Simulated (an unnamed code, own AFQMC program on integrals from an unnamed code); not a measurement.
# AlBH (doublet): AFQMC on the coupled-cluster ladder at distance B1–Al2 = 4.577 Å, 6-31G, part 2 of 2

unnamed code, Gaussian basis, and an in-house AFQMC program on its integrals; all values are calculated; 6-31G, frozen cores.

## Step 14: Phaseless AFQMC, CISD trial on UHF

It reads the integrals that the CCSD(T) run on this determinant wrote.

Started as:

```console
$ afqmc ham --method phaseless --trial cisd --walkers 4000 --populations 20 --least-time 60 --time-step 0.005 --steps-per-block 50 --equilibration-blocks 40 --max-blocks 4000 --target-error 0.00032 --factor-cut 1e-05 --start spin_pure --seed 7024 --release-times 0.24,0.51,0.99,1.62,2.4 --release-step 0.03 --release-every 3 --taylor-order 6
```

The log of the run:

```text
orbitals 18  electrons 4 3  factors 91 of 296
reference energy -266.94578531 Eh
CCSD correlation -0.08758847 Eh in 28 cycles, weight of the determinant in the CISD state 0.8660
energy of the start -267.031969 Eh
 block  time / (1/Eh)  mean weight  energy / Eh
     1     0.250  1.0000  -267.031537
     2     0.500  1.0000  -267.031483
     3     0.750  1.0000  -267.031610
     4     1.000  1.0000  -267.031825
     5     1.250  1.0000  -267.032075
     6     1.500  1.0000  -267.032355
     7     1.750  0.9998  -267.032542
     8     2.000  1.0000  -267.032736
     9     2.250  1.0000  -267.032794
    10     2.500  1.0000  -267.032976
    11     2.750  1.0001  -267.033272
    13     3.250  1.0000  -267.033453
    15     3.750  1.0000  -267.033615
    17     4.250  1.0000  -267.033509
    19     4.750  1.0001  -267.033740
    21     5.250  1.0000  -267.033863
    23     5.750  0.9999  -267.033787
    25     6.250  1.0000  -267.034021
    27     6.750  1.0000  -267.034161
    29     7.250  0.9999  -267.034108
    31     7.750  0.9999  -267.034096
    33     8.250  0.9999  -267.033811
    35     8.750  1.0000  -267.033839
    37     9.250  0.9999  -267.033878
    39     9.750  1.0000  -267.033831
    41    10.250  0.9998  -267.034236
    43    10.750  1.0001  -267.033586
    45    11.250  1.0000  -267.033768
    47    11.750  1.0000  -267.033849
    49    12.250  1.0002  -267.033987
    51    12.750  0.9997  -267.033820
    53    13.250  1.0000  -267.033957
    55    13.750  1.0000  -267.033665
    57    14.250  1.0001  -267.033776
    59    14.750  0.9998  -267.034151
    61    15.250  1.0001  -267.034023
    63    15.750  0.9998  -267.034162
    65    16.250  0.9997  -267.033961
    67    16.750  1.0001  -267.033650
    69    17.250  1.0001  -267.033809
    71    17.750  0.9999  -267.033862
    73    18.250  0.9999  -267.033777
    75    18.750  1.0001  -267.033989
    77    19.250  0.9999  -267.034126
    79    19.750  0.9999  -267.033593
    81    20.250  1.0001  -267.033821
    83    20.750  1.0000  -267.033859
    85    21.250  1.0001  -267.033796
    87    21.750  0.9999  -267.033775
    89    22.250  1.0000  -267.033690
error from the spread of 20 populations
released: time / (1/Eh)  energy / Eh  error  mean overlap
  0.24  -267.033954  0.000039  0.9995
  0.51  -267.033983  0.000062  0.9997
  0.99  -267.034079  0.000058  1.0010
  1.62  -267.034021  0.000210  1.0018
  2.40  -267.034188  0.000047  1.0032
energy -267.033881 +/- 0.000042 Eh
```

Energy -7266.3621 ± 0.0011 eV. Caveats: constraint bias not in the error.

## Step 15: Phaseless AFQMC, single-determinant trial on UHF

It reads the integrals that the CCSD(T) run on this determinant wrote.

Started as:

```console
$ afqmc ham --method phaseless --trial hf --walkers 4000 --populations 20 --least-time 40 --time-step 0.005 --steps-per-block 20 --equilibration-blocks 160 --max-blocks 4000 --target-error 0.0016 --factor-cut 1e-05 --start spin_pure --seed 1225 --taylor-order 6
```

The log of the run:

```text
orbitals 18  electrons 4 3  factors 91 of 296
reference energy -266.94578531 Eh
CCSD correlation -0.08758847 Eh in 28 cycles, weight of the determinant in the CISD state 0.8660
energy of the start -266.946426 Eh
 block  time / (1/Eh)  mean weight  energy / Eh
     1     0.100  1.0002  -266.954115
     2     0.200  1.0004  -266.960720
     3     0.300  1.0003  -266.966678
     4     0.400  1.0003  -266.972107
     5     0.500  1.0002  -266.976867
     6     0.600  1.0001  -266.981058
     7     0.700  1.0002  -266.985081
     8     0.800  1.0003  -266.988520
     9     0.900  1.0002  -266.992291
    10     1.000  1.0002  -266.995230
    13     1.300  1.0002  -267.002249
    19     1.900  1.0001  -267.012764
    25     2.500  1.0000  -267.019249
    31     3.100  1.0001  -267.020696
    37     3.700  1.0000  -267.022948
    43     4.300  0.9998  -267.024866
    49     4.900  1.0000  -267.028652
    55     5.500  1.0000  -267.028150
    61     6.100  1.0000  -267.029613
    67     6.700  1.0000  -267.028598
    73     7.300  1.0000  -267.028021
    79     7.900  0.9999  -267.029417
    85     8.500  1.0001  -267.030362
    91     9.100  1.0000  -267.035485
    97     9.700  0.9999  -267.033114
   103    10.300  1.0001  -267.029791
   109    10.900  0.9999  -267.029712
   115    11.500  1.0001  -267.029813
   121    12.100  0.9999  -267.030229
   127    12.700  1.0001  -267.029878
   133    13.300  1.0000  -267.032055
   139    13.900  1.0001  -267.028709
   145    14.500  1.0002  -267.029940
   151    15.100  0.9997  -267.032881
   157    15.700  1.0001  -267.032010
   163    16.300  0.9999  -267.029671
   169    16.900  0.9996  -267.031977
   175    17.500  1.0001  -267.029784
   181    18.100  1.0001  -267.029417
   187    18.700  0.9999  -267.029535
   193    19.300  1.0001  -267.029275
   199    19.900  0.9998  -267.030514
   205    20.500  0.9996  -267.028523
   211    21.100  1.0001  -267.028401
   217    21.700  0.9995  -267.028354
   223    22.300  0.9999  -267.030311
   229    22.900  0.9999  -267.029959
   235    23.500  1.0000  -267.030446
error from the spread of 20 populations
energy -267.029648 +/- 0.000793 Eh
```

Energy -7266.2469 ± 0.0216 eV. Caveats: constraint bias not in the error.

## Step 16: Phaseless AFQMC, CISD trial on UHF (settings varied)

It reads the integrals that the CCSD(T) run on this determinant wrote.

Started as:

```console
$ afqmc ham --method phaseless --trial cisd --walkers 10 --populations 1 --least-time 40 --time-step 0.01 --steps-per-block 10 --equilibration-blocks 100 --max-blocks 600 --target-error 0.00128 --factor-cut 1e-05 --start spin_pure --seed 6836 --release-times 0.3,0.6,0.9,1.2 --release-step 0.1 --release-every 10 --taylor-order 6
```

The log of the run:

```text
orbitals 18  electrons 4 3  factors 91 of 296
reference energy -266.94578531 Eh
CCSD correlation -0.08758847 Eh in 28 cycles, weight of the determinant in the CISD state 0.8660
energy of the start -267.031969 Eh
 block  time / (1/Eh)  mean weight  energy / Eh
     1     0.100  0.9953  -267.031818
     2     0.200  1.0012  -267.031684
     3     0.300  1.0059  -267.031635
     4     0.400  0.9991  -267.031617
     5     0.500  1.0007  -267.032115
     6     0.600  1.0043  -267.031961
     7     0.700  0.9977  -267.031831
     8     0.800  0.9930  -267.031564
     9     0.900  0.9986  -267.031810
    10     1.000  0.9938  -267.031590
    13     1.300  1.0043  -267.032695
    25     2.500  0.9986  -267.033182
    37     3.700  0.9998  -267.034996
    49     4.900  1.0018  -267.032159
    61     6.100  0.9952  -267.033760
    73     7.300  0.9983  -267.031851
    85     8.500  1.0006  -267.033085
    97     9.700  1.0046  -267.031084
   109    10.900  1.0021  -267.032075
   121    12.100  1.0017  -267.036229
   133    13.300  1.0034  -267.032140
   145    14.500  0.9967  -267.032834
   157    15.700  1.0023  -267.030686
   169    16.900  1.0067  -267.032952
   181    18.100  0.9997  -267.034610
   193    19.300  0.9956  -267.034364
   205    20.500  1.0005  -267.034924
   217    21.700  0.9982  -267.031071
   229    22.900  1.0007  -267.034130
   241    24.100  1.0007  -267.035430
   253    25.300  1.0036  -267.031375
   265    26.500  1.0011  -267.033297
   277    27.700  1.0014  -267.032110
   289    28.900  0.9947  -267.032853
   301    30.100  0.9995  -267.034679
   313    31.300  1.0008  -267.030656
   325    32.500  1.0190  -267.036710
   337    33.700  1.0044  -267.033328
   349    34.900  1.0073  -267.029933
   361    36.100  1.0040  -267.030855
   373    37.300  1.0060  -267.032395
   385    38.500  1.0039  -267.034456
   397    39.700  0.9994  -267.033385
   409    40.900  0.9954  -267.034626
   421    42.100  1.0000  -267.034982
   433    43.300  1.0009  -267.033526
   445    44.500  0.9944  -267.038493
   457    45.700  1.0011  -267.036410
   469    46.900  1.0027  -267.032980
   481    48.100  0.9995  -267.037214
   493    49.300  1.0042  -267.030052
blocks merged  error / Eh  count
     1  0.000151  400
     2  0.000190  200
     4  0.000225  100
     8  0.000278  50
    16  0.000260  25
    32  0.000262  12
released: time / (1/Eh)  energy / Eh  error  mean overlap
  0.30  -267.034476  0.000575  0.9889
  0.60  -267.033989  0.000566  1.0210
  0.90  -267.033808  0.000584  0.9843
  1.20  -267.033805  0.000665  1.0100
energy -267.033505 +/- 0.000278 Eh
```

Energy -7266.3518 ± 0.0076 eV. Caveats: constraint bias not in the error.

## Step 17: Phaseless AFQMC, CID trial on UHF (settings varied)

It reads the integrals that the CCSD(T) run on this determinant wrote.

Started as:

```console
$ afqmc ham --method phaseless --trial cid --walkers 20 --populations 1 --least-time 40 --time-step 0.005 --steps-per-block 50 --equilibration-blocks 24 --max-blocks 240 --target-error 0.00128 --factor-cut 0.001 --start spin_pure --seed 7797 --taylor-order 8
```

The log of the run:

```text
orbitals 18  electrons 4 3  factors 68 of 296
reference energy -266.94578531 Eh
CCSD correlation -0.08760496 Eh in 28 cycles, weight of the determinant in the CISD state 0.8660
energy of the start -267.034707 Eh
 block  time / (1/Eh)  mean weight  energy / Eh
     1     0.250  1.0005  -267.033410
     2     0.500  0.9990  -267.032389
     3     0.750  1.0001  -267.032396
     4     1.000  0.9988  -267.032169
     5     1.250  1.0004  -267.032698
     6     1.500  0.9995  -267.032633
     7     1.750  1.0009  -267.032718
     8     2.000  1.0001  -267.033680
     9     2.250  0.9998  -267.033821
    10     2.500  0.9997  -267.034677
    13     3.250  1.0007  -267.032097
    17     4.250  0.9992  -267.032837
    21     5.250  1.0000  -267.033702
    25     6.250  1.0008  -267.034446
    29     7.250  1.0005  -267.036219
    33     8.250  0.9987  -267.034987
    37     9.250  1.0003  -267.033086
    41    10.250  0.9986  -267.032279
    45    11.250  1.0026  -267.032148
    49    12.250  0.9927  -267.035692
    53    13.250  1.0001  -267.034641
    57    14.250  1.0025  -267.031484
    61    15.250  1.0018  -267.037096
    65    16.250  0.9997  -267.032790
    69    17.250  1.0002  -267.033823
    73    18.250  1.0002  -267.033299
    77    19.250  0.9992  -267.034560
    81    20.250  1.0007  -267.033480
    85    21.250  1.0011  -267.033639
    89    22.250  1.0007  -267.031854
    93    23.250  1.0001  -267.032587
    97    24.250  0.9974  -267.033206
   101    25.250  1.0017  -267.032553
   105    26.250  0.9990  -267.034042
   109    27.250  1.0005  -267.034877
   113    28.250  1.0028  -267.038046
   117    29.250  0.9987  -267.034647
   121    30.250  1.0012  -267.040067
   125    31.250  1.0002  -267.032771
   129    32.250  1.0004  -267.031924
   133    33.250  1.0018  -267.036936
   137    34.250  1.0022  -267.035134
   141    35.250  1.0010  -267.030773
   145    36.250  0.9995  -267.032881
   149    37.250  1.0013  -267.035722
   153    38.250  1.0001  -267.038328
   157    39.250  0.9994  -267.035392
   161    40.250  0.9992  -267.036050
   165    41.250  1.0007  -267.031640
   169    42.250  1.0018  -267.033335
   173    43.250  1.0001  -267.034365
   177    44.250  1.0008  -267.031525
   181    45.250  0.9984  -267.034850
blocks merged  error / Eh  count
     1  0.000220  160
     2  0.000274  80
     4  0.000350  40
     8  0.000400  20
    16  0.000437  10
energy -267.034221 +/- 0.000400 Eh
```

Energy -7266.3713 ± 0.0109 eV. Caveats: constraint bias not in the error.

## Step 18: All levels side by side

The full CI on restricted orbitals is not used as the yardstick for these unrestricted rows.

On the UHF determinant, counted from CCSDTQ (a yardstick, not exact):

| level | energy (eV) | from CCSDTQ (kcal/mol) | statistical error (kcal/mol) |
| --- | --- | --- | --- |
| HF | -7263.9649 | +55.62 |  |
| MP2 | -7265.3566 | +23.52 |  |
| CCSD | -7266.3483 | +0.65 |  |
| CCSD(T) | -7266.3663 | +0.24 |  |
| CCSDT(Q) | -7266.3761 | +0.01 |  |
| CCSDTQ | -7266.3767 | 0.00 |  |
| Phaseless AFQMC, CISD trial, step 0.005, 4000 walkers | -7266.3621 | +0.34 | 0.03 |
| Phaseless AFQMC, single-determinant trial, step 0.005, 4000 walkers | -7266.2469 | +2.99 | 0.50 |
| Phaseless AFQMC, CISD trial, step 0.01, 10 walkers | -7266.3518 | +0.57 | 0.17 |
| Phaseless AFQMC, CID trial, step 0.005, 20 walkers | -7266.3713 | +0.12 | 0.25 |

The functionals' totals stand on their own zeros and serve differences with other points: PBE -7276.527 eV; r2SCAN -7280.078 eV; PBE0 -7277.377 eV; B3LYP -7282.507 eV; wB97M-V -7280.940 eV; B2PLYP -7277.337 eV.

## Step 19: Results

This closing draws on all 2 parts.

| quantity | value |
| --- | --- |
| CCSD(T) on UHF from CCSDTQ | +0.24 kcal/mol |
| Phaseless AFQMC, CISD trial on UHF from CCSDTQ | +0.34 ± 0.03 kcal/mol |
| Phaseless AFQMC, single-determinant trial on UHF from CCSDTQ | +2.99 ± 0.50 kcal/mol |

In words: On UHF the phaseless walk with the CISD trial lies +0.34 kcal/mol from CCSDTQ, 13 times its error bar. A single-determinant trial moves the result by +2.66 kcal/mol. Error bars are statistical and leave out the constraint, the time step and what remains of the start.
